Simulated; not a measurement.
`SCC1CO1` → `[CH2]C1CO1`• + `[SH]`• at 400 K and 1 bar (homolysis of the C–S bond).

Isolated molecules relaxed with PBE0-D4/def2-TZVP; ΔE leaves out vibrations. CCSD(T)/CBS is the MP2 limit (def2-TZVPP, def2-QZVPP) plus CCSD(T) − MP2 in def2-TZVPP, frozen cores. This one scheme is used for every species. No spin–orbit coupling; open shells (•) take unrestricted orbitals. One conformer a species, not always the lowest.

| species | CCSD(T)/CBS energy (Eh) | H − E (kJ/mol) | S (J/(mol·K)) |
| --- | --- | --- | --- |
| `SCC1CO1` | -590.66546 | 253.6 | 349.6 |
| `[CH2]C1CO1`• | -192.22270 | 209.6 | 309.8 |
| `[SH]`• | -398.31908 | 27.8 | 206.5 |

H − E and S are ideal-gas, rigid-rotor, harmonic terms from PBE0-D4/def2-TZVP, for one conformer and one mirror image of each species, with the whole ground term of open shells counted as degenerate. 1 Eh = 2625.50 kJ/mol, R = 8.31446 J/(mol·K).

Problem. By hand: ΔE, ΔH, ΔS and ΔG.

Solution. ΔE = (-192.22270) + (-398.31908) − (-590.66546) = 0.12368 Eh = 324.7 kJ/mol. Δ(H − E) = 209.6 + 27.8 − 253.6 = -16.2, so ΔH = 308.5 kJ/mol. ΔS = 309.8 + 206.5 − 349.6 = 166.7 J/(mol·K). ΔG = 308.5 − 400 × (166.7)/1000 = 241.8 kJ/mol.

Problem. By hand: the equilibrium constant, and the temperature at which ΔG would vanish if ΔH and ΔS stayed fixed.

Solution. log₁₀ K = −ΔG/(RT ln 10) = -31.6. ΔG = 0 at ΔH/ΔS = 1851 K.

The number of gas molecules changes by +1, which sets the sign of ΔS. A doubt of 5 kJ/mol in ΔE shifts log₁₀ K by 0.7 here. Other conformers and mirror images would add mixing entropy, several J/(mol·K) or more a flexible species. These are equilibria of isolated gas molecules and say nothing of rates. Largest T1 diagnostic: 0.014 (customary marks: 0.02 for closed shells, 0.045 for open ones).

Wall-clock times of runs on species here (2 to 11 atoms): PBE0-D4/def2-TZVPP single point (3 runs), 0.95 to 2.8 s each on 2 to 4 threads; PBE0-D4/def2-TZVP relaxation (3 runs), 1.9 to 21 s each on 2 to 4 threads; MP2/def2-QZVPP single point (2 runs), 5 to 23 s each on 4 threads; CCSD(T)/def2-TZVPP single point (3 runs), 1.4 s to 2.5 min each on 2 to 4 threads. They ran on various AMD EPYC and Arm Neoverse processors. The hosts were shared, and the program was a development build.
